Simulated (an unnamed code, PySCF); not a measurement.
**Data sheet of CHN (SMILES C#N)**

**Molecular properties.** Dipole moment: 3.29 D (HF/def2-TZVPD, PySCF) [1]. Dipole moment: 3.06 D (M06-2X/def2-TZVPD, PySCF) [2]. Dipole moment: 2.95 D (PBE/def2-TZVPD, PySCF) [1]. Dipole moment: 3.03 D (r2SCAN/def2-TZVPD, PySCF) [2]. Dipole moment: 3.09 D (ωB97X/def2-TZVPD, PySCF) [1]. Highest occupied level: -13.58 eV (HF/def2-TZVPD, PySCF) [1]. Highest occupied level: -11.85 eV (M06-2X/def2-TZVPD, PySCF) [2]. Highest occupied level: -9.06 eV (PBE/def2-TZVPD, PySCF) [1]. Highest occupied level: -9.33 eV (r2SCAN/def2-TZVPD, PySCF) [2]. Highest occupied level: -12.99 eV (ωB97X/def2-TZVPD, PySCF) [1]. Mean static polarisability: 16.5 bohr³ (HF/def2-TZVPD, PySCF) [1]. Mean static polarisability: 16.6 bohr³ (M06-2X/def2-TZVPD, PySCF) [2]. Mean static polarisability: 17.3 bohr³ (PBE/def2-TZVPD, PySCF) [1]. Mean static polarisability: 16.8 bohr³ (r2SCAN/def2-TZVPD, PySCF) [2]. Mean static polarisability: 16.9 bohr³ (ωB97X/def2-TZVPD, PySCF) [1]. Orbital gap: 15.27 eV (HF/def2-TZVPD, PySCF) [1]. Orbital gap: 12.28 eV (M06-2X/def2-TZVPD, PySCF) [2]. Orbital gap: 8.09 eV (PBE/def2-TZVPD, PySCF) [1]. Orbital gap: 8.72 eV (r2SCAN/def2-TZVPD, PySCF) [2]. Orbital gap: 14.99 eV (ωB97X/def2-TZVPD, PySCF) [1]. Atomisation energy: 313.0 kcal/mol (CCSD(T)/CBS(cc-pVQZ,cc-pV5Z) + [CCSDT(Q) - CCSD(T)]/cc-pVQZ + [CCSDTQ - CCSDT(Q)]/cc-pVDZ + core + X2C, the unnamed code) [3].

[1] gas phase, geometry ωB97X-D3(BJ)/def2-TZVPD. [2] gas phase, geometry B3LYP-D3(BJ)/def2-TZVPD. [3] electronic, to ground-state atoms. No spin-orbit coupling.

Each value carries the errors of the level beside it; levels differ from row to row.
